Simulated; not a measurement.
**Nudged elastic band run: BFH5Si**

input.yaml

```yaml
crystal:
  periodic: [false, false, false]
  atoms:
    - { symbol: B, position_ang: [0.117336, 0.160492, -0.336187] }
    - { symbol: F, position_ang: [0.195741, 0.66117, 0.897455] }
    - { symbol: H, position_ang: [1.15244, -0.050493, -0.918743] }
    - { symbol: H, position_ang: [-0.981581, -0.045833, -0.789109] }
    - { symbol: Si, position_ang: [-0.26531, -0.383486, 3.963878] }
    - { symbol: H, position_ang: [-0.551031, -0.986877, 5.310156] }
    - { symbol: H, position_ang: [1.212005, -0.335208, 3.705431] }
    - { symbol: H, position_ang: [-0.879599, 0.980234, 3.849319] }
magnetization:
  spin_polarized: true
  initial_magnetization: 1
basis:
  gaussian: { orbitals: "6-31G*" }
hamiltonian:
  xc: pbe
  dispersion: d4
neb:
  order_check: false
  images: 5
  f_tol: 0.05
  max_iterations: 60
  final_atoms:
    - { symbol: B, position_ang: [-0.01112138, -0.06381736, 0.7493879] }
    - { symbol: F, position_ang: [0.57198894, -1.21101152, 0.29797839] }
    - { symbol: H, position_ang: [0.726905, 0.91719759, 0.85217753] }
    - { symbol: H, position_ang: [-1.21826334, 0.04604707, 0.62798038] }
    - { symbol: Si, position_ang: [-0.00780013, 0.04605319, 2.94882508] }
    - { symbol: H, position_ang: [-0.82554406, -1.08430203, 3.50344161] }
    - { symbol: H, position_ang: [1.39942445, -0.02109875, 3.45722314] }
    - { symbol: H, position_ang: [-0.63558848, 1.37093082, 3.24518597] }
  initial_path:
    images:
      - { positions_ang: [[0.117336, 0.160492, -0.336187], [0.195741, 0.66117, 0.897455], [1.15244, -0.050493, -0.918743], [-0.981581, -0.045833, -0.789109], [-0.26531, -0.383486, 3.963878], [-0.551031, -0.986877, 5.310156], [1.212005, -0.335208, 3.705431], [-0.879599, 0.980234, 3.849319]] }
      - { positions_ang: [[0.08138635, 0.10471708, -0.22411305], [0.13112363, 0.44032652, 1.12163898], [1.11580531, -0.02808374, -0.80918141], [-0.99365489, -0.04207136, -0.72602296], [-0.17929265, -0.25391492, 3.79590978], [-0.60874779, -1.04768831, 4.8561061], [1.26342195, -0.23138781, 3.78833079], [-0.81004092, 1.05810155, 3.87953177]] }
      - { positions_ang: [[0.04543671, 0.04894217, -0.11203909], [0.06650627, 0.21948304, 1.34582296], [1.07917062, -0.00567448, -0.69961982], [-1.00572879, -0.03830972, -0.66293691], [-0.09327529, -0.12434384, 3.62794155], [-0.66646459, -1.10849963, 4.40205619], [1.31483891, -0.12756762, 3.87123057], [-0.74048283, 1.13596909, 3.90974455]] }
      - { positions_ang: [[0.00948706, -0.00683275, 3.486e-05], [0.0018889, -0.00136045, 1.57000694], [1.04253593, 0.01673478, -0.59005824], [-1.01780268, -0.03454808, -0.59985087], [-0.00725794, 0.00522723, 3.45997333], [-0.72418138, -1.16931094, 3.94800629], [1.36625586, -0.02374743, 3.95413036], [-0.67092475, 1.21383664, 3.93995732]] }
      - { positions_ang: [[0.00261758, -0.02582762, 0.24981921], [0.19192225, -0.40457747, 1.14599742], [0.93732562, 0.31688905, -0.10931298], [-1.0846229, -0.00768303, -0.19057379], [-0.00743867, 0.01883588, 3.28959058], [-0.75796894, -1.14097464, 3.79981807], [1.37731206, -0.02286454, 3.78849462], [-0.65914599, 1.26620137, 3.70836687]] }
      - { positions_ang: [[-0.0042519, -0.04482249, 0.49960355], [0.38195559, -0.8077945, 0.72198791], [0.83211531, 0.61704332, 0.37143228], [-1.15144312, 0.01918202, 0.21870329], [-0.0076194, 0.03244454, 3.11920783], [-0.7917565, -1.11263833, 3.65162984], [1.38836826, -0.02198165, 3.62285888], [-0.64736723, 1.31856609, 3.47677642]] }
      - { positions_ang: [[-0.01112138, -0.06381736, 0.7493879], [0.57198894, -1.21101152, 0.29797839], [0.726905, 0.91719759, 0.85217753], [-1.21826334, 0.04604707, 0.62798038], [-0.00780013, 0.04605319, 2.94882508], [-0.82554406, -1.08430203, 3.50344161], [1.39942445, -0.02109875, 3.45722314], [-0.63558848, 1.37093082, 3.24518597]] }
```

Launched with:

```bash
$ dft run input.yaml --threads 1 --pin off --max-ram 2048MiB --backend cpu --events-out ev --progress --plain --runs-dir out
```

Output, in part (warnings, iteration lines):

```
NEB end point (image 0): max|allowed force component| = 3.585e-3 eV/Å (the criterion of neb.relax_end_points is 1.000e-2)
NEB end point (image 6): max|allowed force component| = 2.123e-2 eV/Å (the criterion of neb.relax_end_points is 1.000e-2)
NEB iter   1: max|band force component| = 7.893e1 eV/Å  barrier→ = 14.5016 eV  barrier← = 14.9127 eV  Δτ_max = 0.2000 Å  (291 SCF iters)
NEB iter   2: max|band force component| = 7.104e1 eV/Å  barrier→ = 12.1440 eV  barrier← = 12.5551 eV  Δτ_max = 0.1913 Å  (183 SCF iters)
NEB iter   3: max|band force component| = 2.239e1 eV/Å  barrier→ = 2.9690 eV  barrier← = 3.3801 eV  Δτ_max = 0.2000 Å  (191 SCF iters)
NEB iter   4: max|band force component| = 1.333e1 eV/Å  barrier→ = 1.5315 eV  barrier← = 1.9426 eV  Δτ_max = 0.2000 Å  (193 SCF iters)
NEB iter   5: max|band force component| = 5.203e0 eV/Å  barrier→ = 1.6322 eV  barrier← = 2.0433 eV  Δτ_max = 0.1969 Å  (188 SCF iters)
NEB iter   6: max|band force component| = 2.755e0 eV/Å  barrier→ = 1.4859 eV  barrier← = 1.8970 eV  Δτ_max = 0.1979 Å  (176 SCF iters)
NEB iter   7: max|band force component| = 1.561e0 eV/Å  barrier→ = 1.3620 eV  barrier← = 1.7731 eV  Δτ_max = 0.1998 Å  (174 SCF iters)
NEB iter   8: max|band force component| = 1.114e0 eV/Å  barrier→ = 1.3831 eV  barrier← = 1.7942 eV  Δτ_max = 0.2000 Å  (181 SCF iters)
NEB iter   9: max|band force component| = 9.201e-1 eV/Å  barrier→ = 1.2738 eV  barrier← = 1.6849 eV  Δτ_max = 0.2000 Å  (183 SCF iters)
NEB iter  10: max|band force component| = 2.058e0 eV/Å  barrier→ = 1.4087 eV  barrier← = 1.8198 eV  Δτ_max = 0.0997 Å  (186 SCF iters)
NEB iter  11: max|band force component| = 1.667e0 eV/Å  barrier→ = 1.4341 eV  barrier← = 1.8452 eV  Δτ_max = 0.1002 Å  (179 SCF iters)
NEB iter  12: max|band force component| = 2.011e0 eV/Å  barrier→ = 1.3976 eV  barrier← = 1.8087 eV  Δτ_max = 0.0502 Å  (177 SCF iters)
NEB iter  13: max|band force component| = 2.427e0 eV/Å  barrier→ = 1.2359 eV  barrier← = 1.6470 eV  Δτ_max = 0.0250 Å  (171 SCF iters)
NEB iter  14: max|band force component| = 2.422e0 eV/Å  barrier→ = 1.1250 eV  barrier← = 1.5361 eV  Δτ_max = 0.0502 Å  (141 SCF iters)
NEB iter  15: max|band force component| = 1.703e0 eV/Å  barrier→ = 0.9302 eV  barrier← = 1.3413 eV  Δτ_max = 0.1005 Å  (140 SCF iters)
NEB iter  16: max|band force component| = 2.194e0 eV/Å  barrier→ = 0.7771 eV  barrier← = 1.1882 eV  Δτ_max = 0.0498 Å  (133 SCF iters)
NEB iter  17: max|band force component| = 1.347e0 eV/Å  barrier→ = 0.6377 eV  barrier← = 1.0488 eV  Δτ_max = 0.0501 Å  (133 SCF iters)
NEB iter  18: max|band force component| = 1.297e0 eV/Å  barrier→ = 0.5437 eV  barrier← = 0.9548 eV  Δτ_max = 0.0500 Å  (136 SCF iters)
NEB iter  19: max|band force component| = 1.253e0 eV/Å  barrier→ = 0.4202 eV  barrier← = 0.8313 eV  Δτ_max = 0.1011 Å  (135 SCF iters)
NEB iter  20: max|band force component| = 1.056e0 eV/Å  barrier→ = 0.2661 eV  barrier← = 0.6771 eV  Δτ_max = 0.1866 Å  (140 SCF iters)
NEB iter  21: max|band force component| = 4.984e-1 eV/Å  barrier→ = 0.0771 eV  barrier← = 0.4882 eV  CI = image 3  Δτ_max = 0.1118 Å  (139 SCF iters)
NEB iter  22: max|band force component| = 2.884e-1 eV/Å  barrier→ = 0.0484 eV  barrier← = 0.4595 eV  CI = image 3  Δτ_max = 0.1997 Å  (140 SCF iters)
NEB iter  23: max|band force component| = 7.181e-1 eV/Å  barrier→ = 0.0316 eV  barrier← = 0.4427 eV  CI = image 1  Δτ_max = 0.1968 Å  (147 SCF iters)
NEB iter  24: max|band force component| = 7.952e-1 eV/Å  barrier→ = 0.0744 eV  barrier← = 0.4855 eV  CI = image 3  Δτ_max = 0.2000 Å  (147 SCF iters)
NEB iter  25: max|band force component| = 1.023e0 eV/Å  barrier→ = 0.0428 eV  barrier← = 0.4539 eV  CI = image 1  Δτ_max = 0.2000 Å  (140 SCF iters)
NEB iter  26: max|band force component| = 6.623e-1 eV/Å  barrier→ = 0.0522 eV  barrier← = 0.4633 eV  CI = image 3  Δτ_max = 0.1991 Å  (146 SCF iters)
NEB iter  27: max|band force component| = 4.486e-1 eV/Å  barrier→ = 0.0348 eV  barrier← = 0.4458 eV  CI = image 3  Δτ_max = 0.1978 Å  (150 SCF iters)
NEB iter  28: max|band force component| = 2.080e0 eV/Å  barrier→ = 0.3297 eV  barrier← = 0.7408 eV  CI = image 2  Δτ_max = 0.1016 Å  (135 SCF iters)
NEB iter  29: max|band force component| = 1.681e0 eV/Å  barrier→ = 0.1506 eV  barrier← = 0.5617 eV  CI = image 2  Δτ_max = 0.1004 Å  (140 SCF iters)
NEB iter  30: max|band force component| = 1.465e0 eV/Å  barrier→ = 0.1019 eV  barrier← = 0.5130 eV  CI = image 2  Δτ_max = 0.1995 Å  (139 SCF iters)
NEB iter  31: max|band force component| = 1.017e0 eV/Å  barrier→ = 0.0485 eV  barrier← = 0.4596 eV  CI = image 2  Δτ_max = 0.1971 Å  (145 SCF iters)
NEB iter  32: max|band force component| = 6.964e-1 eV/Å  barrier→ = 0.0387 eV  barrier← = 0.4498 eV  CI = image 2  Δτ_max = 0.1451 Å  (143 SCF iters)
NEB iter  33: max|band force component| = 5.591e-1 eV/Å  barrier→ = 0.0412 eV  barrier← = 0.4523 eV  CI = image 2  Δτ_max = 0.0739 Å  (140 SCF iters)
NEB iter  34: max|band force component| = 5.070e-1 eV/Å  barrier→ = 0.0426 eV  barrier← = 0.4537 eV  CI = image 2  Δτ_max = 0.1488 Å  (138 SCF iters)
NEB iter  35: max|band force component| = 1.711e0 eV/Å  barrier→ = 0.2086 eV  barrier← = 0.6197 eV  CI = image 3  Δτ_max = 0.0748 Å  (144 SCF iters)
NEB iter  36: max|band force component| = 8.115e-1 eV/Å  barrier→ = 0.0664 eV  barrier← = 0.4774 eV  CI = image 2  Δτ_max = 0.1558 Å  (138 SCF iters)
NEB iter  37: max|band force component| = 2.571e0 eV/Å  barrier→ = 0.2451 eV  barrier← = 0.6562 eV  CI = image 3  Δτ_max = 0.0745 Å  (145 SCF iters)
NEB iter  38: max|band force component| = 7.037e-1 eV/Å  barrier→ = 0.0307 eV  barrier← = 0.4418 eV  CI = image 3  Δτ_max = 0.1473 Å  (138 SCF iters)
NEB iter  39: max|band force component| = 5.962e-1 eV/Å  barrier→ = 0.0154 eV  barrier← = 0.4265 eV  CI = image 2  Δτ_max = 0.1476 Å  (140 SCF iters)
NEB iter  40: max|band force component| = 2.662e-1 eV/Å  barrier→ = 0.0158 eV  barrier← = 0.4269 eV  CI = image 3  Δτ_max = 0.1561 Å  (141 SCF iters)
NEB iter  41: max|band force component| = 1.949e-1 eV/Å  barrier→ = 0.0113 eV  barrier← = 0.4224 eV  CI = image 3  Δτ_max = 0.1991 Å  (141 SCF iters)
NEB iter  42: max|band force component| = 3.337e0 eV/Å  barrier→ = 0.9206 eV  barrier← = 1.3317 eV  CI = image 2  Δτ_max = 0.1040 Å  (151 SCF iters)
NEB iter  43: max|band force component| = 1.626e0 eV/Å  barrier→ = 0.2441 eV  barrier← = 0.6552 eV  CI = image 2  Δτ_max = 0.2000 Å  (138 SCF iters)
NEB iter  44: max|band force component| = 1.314e0 eV/Å  barrier→ = 0.0516 eV  barrier← = 0.4627 eV  CI = image 1  Δτ_max = 0.2000 Å  (143 SCF iters)
NEB iter  45: max|band force component| = 1.845e0 eV/Å  barrier→ = 0.0387 eV  barrier← = 0.4498 eV  CI = image 2  Δτ_max = 0.1977 Å  (146 SCF iters)
NEB iter  46: max|band force component| = 8.446e-1 eV/Å  barrier→ = 0.0242 eV  barrier← = 0.4353 eV  CI = image 2  Δτ_max = 0.1051 Å  (139 SCF iters)
NEB iter  47: max|band force component| = 5.745e-1 eV/Å  barrier→ = 0.0101 eV  barrier← = 0.4212 eV  CI = image 3  Δτ_max = 0.1092 Å  (140 SCF iters)
NEB iter  48: max|band force component| = 2.713e-1 eV/Å  barrier→ = 0.0098 eV  barrier← = 0.4209 eV  CI = image 3  Δτ_max = 0.2000 Å  (130 SCF iters)
NEB iter  49: max|band force component| = 7.570e-1 eV/Å  barrier→ = 0.0377 eV  barrier← = 0.4488 eV  CI = image 4  Δτ_max = 0.0771 Å  (152 SCF iters)
NEB iter  50: max|band force component| = 2.874e-1 eV/Å  barrier→ = 0.0185 eV  barrier← = 0.4296 eV  CI = image 3  Δτ_max = 0.1004 Å  (140 SCF iters)
NEB iter  51: max|band force component| = 3.513e-1 eV/Å  barrier→ = 0.0182 eV  barrier← = 0.4293 eV  CI = image 3  Δτ_max = 0.0439 Å  (141 SCF iters)
NEB iter  52: max|band force component| = 3.562e-1 eV/Å  barrier→ = 0.0123 eV  barrier← = 0.4234 eV  CI = image 3  Δτ_max = 0.0221 Å  (138 SCF iters)
NEB iter  53: max|band force component| = 2.236e-1 eV/Å  barrier→ = 0.0110 eV  barrier← = 0.4221 eV  CI = image 3  Δτ_max = 0.0219 Å  (133 SCF iters)
NEB iter  54: max|band force component| = 1.647e-1 eV/Å  barrier→ = 0.0101 eV  barrier← = 0.4212 eV  CI = image 3  Δτ_max = 0.0219 Å  (131 SCF iters)
NEB iter  55: max|band force component| = 1.392e-1 eV/Å  barrier→ = 0.0095 eV  barrier← = 0.4206 eV  CI = image 3  Δτ_max = 0.0219 Å  (129 SCF iters)
NEB iter  56: max|band force component| = 5.657e-2 eV/Å  barrier→ = 0.0091 eV  barrier← = 0.4202 eV  CI = image 3  Δτ_max = 0.0439 Å  (132 SCF iters)
NEB iter  57: max|band force component| = 1.711e-1 eV/Å  barrier→ = 0.0084 eV  barrier← = 0.4195 eV  CI = image 3  Δτ_max = 0.0220 Å  (139 SCF iters)
NEB iter  58: max|band force component| = 3.743e-1 eV/Å  barrier→ = 0.0082 eV  barrier← = 0.4193 eV  CI = image 3  Δτ_max = 0.0110 Å  (135 SCF iters)
NEB iter  59: max|band force component| = 2.173e-1 eV/Å  barrier→ = 0.0081 eV  barrier← = 0.4192 eV  CI = image 3  Δτ_max = 0.0219 Å  (133 SCF iters)
NEB iter  60: max|band force component| = 7.979e-2 eV/Å  barrier→ = 0.0080 eV  barrier← = 0.4191 eV  CI = image 3  Δτ_max = 0.0439 Å  (140 SCF iters)
Error: NEB band did not converge after 60 iterations: max|band force component| = 7.98e-2 eV/Å (threshold 5.0e-2); raise `neb.max_iterations` in a new run, which can start from the last band evaluated (`neb.initial_path`, with `crystal.atoms` and `neb.final_atoms` set to its first and last images), …
```

It did not converge within its limit. The band didn't meet its force threshold, so its energies are provisional: the largest band force was still 0.08 eV/Å, and over the last iterations the top stayed at 0.01 eV. Neighbouring images lie up to 2.1 Å apart, so the band is torn or far too coarse. Inner images lie below an end point, which means an intermediate or an end that isn't the lowest structure nearby.

Final band (atoms are numbered from 1 in the order of the input):

| image | path coordinate (Å) | energy (kcal/mol) | B1–Si5 (Å) |
| --- | --- | --- | --- |
| 0 | 0.00 | 0.0 | 4.35 |
| 1 | 2.14 | -1.2 | 3.21 |
| 2 | 4.27 | -0.1 | 3.57 |
| 3 | 6.40 | 0.2 | 4.57 |
| 4 | 8.33 | 0.0 | 4.35 |
| 5 | 10.26 | -1.0 | 3.31 |
| 6 | 12.19 | -9.5 | 2.20 |

The run took 12 min on 1 thread of Arm Neoverse V1 (shared host), peak memory 0.13 GiB.
